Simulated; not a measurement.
This geometry of CH4OS2 (8 atoms, charge 0, multiplicity 1) is a first-order saddle point.

Theory: RKS B3LYP-D4/6-31G* in the program.

```xyz
8
Properties=species:S:1:pos:R:3
C -0.417 1.233 -0.528
S 0.342 0.762 1.080
S 1.331 -0.953 0.651
O 0.026 -2.098 0.738
H 0.353 1.400 -1.284
H -0.968 2.161 -0.349
H -1.108 0.453 -0.851
H 0.441 -2.958 0.542
```

Which two structures does it join? (They come from a converged band through this point; their orientation in space is the band's.)

No bond is made or broken. The dihedral S2–S3–O4–H8 goes from 91 to -85°.

Image 0:

```xyz
8
Properties=species:S:1:pos:R:3
C -0.418 1.143 -0.521
S 0.306 0.761 1.125
S 1.430 -0.926 0.799
O 0.386 -2.251 0.990
H 0.366 1.255 -1.272
H -0.953 2.091 -0.410
H -1.127 0.370 -0.823
H 0.010 -2.443 0.112
```

Image 6:

```xyz
8
Properties=species:S:1:pos:R:3
C -0.408 1.233 -0.550
S 0.194 0.619 1.075
S 1.373 -0.983 0.564
O 0.311 -2.281 0.303
H 0.431 1.521 -1.185
H -1.031 2.109 -0.342
H -1.010 0.465 -1.039
H 0.139 -2.682 1.174
```

How far does it lie above each of them?

0.253 eV above the first and 0.308 eV above the second. This is the barrier of this one path; another mechanism may lie lower.

Time of the run: 73 s on 1 thread of Intel(R) Xeon(R) 6975P-C (Granite Rapids) (shared host), peak memory 0.16 GiB.
